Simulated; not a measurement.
Breaking the C1–C2 bond in C2H6 (SMILES CC) (multiplicity 1 held, fragments rigid). Energies count from the point at 1.526 Å.
Geometry at that point (charge 0, multiplicity 1):
```xyz
8

C     -0.75866     0.08124    -0.01306
C      0.75866    -0.08124     0.01306
H     -1.21870    -0.60098    -0.73078
H     -1.04441     1.09686    -0.29418
H     -1.19697    -0.12538     0.96539
H      1.04441    -1.09686     0.29418
H      1.21870     0.60098     0.73078
H      1.19697     0.12538    -0.96539
```

Unrestricted levels (U-) break spin symmetry where that is lower. Active spaces are followed from a long bond inwards. Curves can end on different states.

Correlated levels freeze the cores.

Programs: an electronic-structure code with Gaussian orbitals.

Question: What energy at R = 4.884 Å does U-CCSD(T)/cc-pVDZ give?

Answer: 110.7 kcal/mol

Question: Give the energy at R = 4.884 Å at the level U-HF/cc-pVDZ.

Answer: 84.1 kcal/mol

Question: Give the energy at R = 4.884 Å at the level FIC-MRCISD+Q on CASSCF(2,2)/cc-pVDZ.

Answer: 109.7 kcal/mol

Doubts at one or more of the structures used: a spin-contaminated determinant (U-HF/cc-pVDZ, U-CCSD(T)/cc-pVDZ).
